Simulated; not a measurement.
C3H7NS can be A, `C/C(S)=C/N`, or B, `CN1CSC1`.

Isolated molecules relaxed with PBE0-D4/def2-TZVP; ΔE leaves out vibrations. CBS: MP2 limit from def2 TZ/QZ plus the TZ coupled-cluster correction, frozen cores. Functionals use def2-TZVPP. B3LYP here is the variant with VWN-RPA as its local correlation; programs differ in this. One conformer a species, not always the lowest.

A:

Z-matrix (Å, degrees):
```
C
C 1 1.493
H 1 1.095 2 111.6
H 1 1.094 2 110.7 3 120.0
H 1 1.094 2 111.4 3 -119.3
S 2 1.770 1 118.0 3 65.0
C 2 1.342 1 122.9 3 -117.3
H 6 1.348 2 98.9 1 -84.4
N 7 1.369 2 126.9 1 174.3
H 7 1.087 2 118.4 1 -2.0
H 9 1.005 7 116.7 2 152.5
H 9 1.010 7 114.7 2 14.3
```

B:

```xyz
12

C     1.060    0.908    0.058
N     0.359   -0.341   -0.063
C    -0.625   -0.438   -1.130
S    -1.728   -1.456   -0.091
C    -0.506   -0.715    1.045
H     1.748    0.863    0.906
H     0.385    1.769    0.203
H     1.654    1.085   -0.842
H    -0.267   -0.932   -2.037
H    -1.092    0.524   -1.390
H    -0.929    0.146    1.586
H    -0.060   -1.415    1.756
```

Which isomer does CCSD(T)/CBS put lower? Give the gap. (An estimate is asked.)

Computed: A, by 86.8 kJ/mol.

Give E(B) − E(A) in kJ/mol with CCSD/def2-TZVPP, MP2/def2-TZVPP, B2PLYP, PBE-D4, PBE0-D4, CCSD(T)/def2-TZVPP, B3LYP. (Estimate.)

Computed: CCSD/def2-TZVPP 81.9, MP2/def2-TZVPP 84.9, B2PLYP 94.7, PBE-D4 92.2, PBE0-D4 84.9, CCSD(T)/def2-TZVPP 83.3, B3LYP 100.4. None reverses the order clearly.

Largest T1 diagnostic: 0.012.

In def2-TZVPP, CCSD(T) changes the Hartree–Fock value by −5.4 kJ/mol (the triples alone add +1.5 kJ/mol) and MP2 changes it by −3.8 kJ/mol. From PBE to PBE0 (25 % exact exchange), in def2-TZVPP and without D4, E(B) − E(A) moves by −7.6 kJ/mol.

Wall times of runs on species here (12 atoms): PBE-D4/def2-TZVPP single point (2 runs), 2.7 to 2.9 s each; PBE0-D4/def2-TZVPP single point (2 runs), 3 to 3.4 s each; PBE0-D4/def2-TZVP relaxation (2 runs), 30 to 31 s each; CCSD(T)/def2-TZVPP single point (2 runs), 2.8 to 3.3 min each. They ran on 4 threads of Arm Neoverse V1. The hosts were shared, so the times are rough. The program was a development build.
